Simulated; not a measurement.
Species: trifluoroacetic acid, C2HF3O2 (charge 0, singlet). SMILES: O=C(O)C(F)(F)F
Structure (B3LYP-D3(BJ)/def2-TZVP minimum search):
```
C
O 1 1.1930
O 1 1.3354 2 126.52
H 3 0.9710 1 108.10 2 0.00
C 1 1.5500 2 123.61 3 -180.00
F 5 1.3285 1 110.41 2 0.00
F 5 1.3413 6 108.64 1 -121.17
F 5 1.3413 6 108.64 7 -117.65
```
Charge 0, spin multiplicity 1.


Quantity: enthalpy of formation at 298 K (from the atomisation energy, B3LYP-D3(BJ)/def2-TZVP harmonic zero-point and thermal terms from the program, and the atoms' enthalpies of formation in the G2/97 table; no spin-orbit terms, and no core term in the frozen-core levels), in kcal/mol. Valence correlation only, unless marked. Open shells are spin-unrestricted. No spin-orbit coupling. Non-relativistic. The coupled-cluster limit lacks core correlation, which all-electron functionals hold. CBS marks a two-point X^-3 extrapolation of the correlation energy; Hartree-Fock from the larger set. [CCSD(T)-MP2]/basis is that difference in the basis named.

Measured: -246.5 kcal/mol (CRC Handbook, as tabulated in the package chemicals); it holds spin-orbit and relativistic effects, and any other conformers, which these rows lack, and core correlation, which the frozen-core levels lack. This is an older compilation, not checked against later work.

```csv
level,program,enthalpy of formation at 298 K (kcal/mol),error against measurement
HF/6-31G*,unnamed code,54.9,301.4
HF/cc-pVDZ,unnamed code,69.7,316.2
revPBE-D4/def2-TZVPD,unnamed code + dftd4,-255.7,-9.2
revPBE/def2-TZVPD,unnamed code,-243.3,3.2
r2SCAN-D4/def2-TZVPD,unnamed code + dftd4,-254.4,-7.9
PBE0/def2-SVP,unnamed code,-268.4,-21.9
PBE0-D4/def2-TZVPD,unnamed code + dftd4,-250.9,-4.4
HSE06-D4/def2-TZVPD,unnamed code + dftd4,-252.1,-5.6
LC-wPBE-D4/def2-TZVPD,unnamed code + dftd4,-257.6,-11.1
B2GP-PLYP-D4/def2-TZVPD,unnamed code + dftd4,-233.9,12.6
MP2/STO-3G,unnamed code,-17.6,228.9
MP2/aug-cc-pVDZ,unnamed code,-229.5,17.0
MP2/cc-pVTZ,unnamed code,-264.1,-17.6
RI-MP2/cc-pVTZ,unnamed code,-263.9,-17.4
"RI-MP2/CBS(cc-pVTZ,cc-pVQZ)+[CCSD(T)-MP2]/cc-pVTZ",unnamed code,-246.3,0.2
```
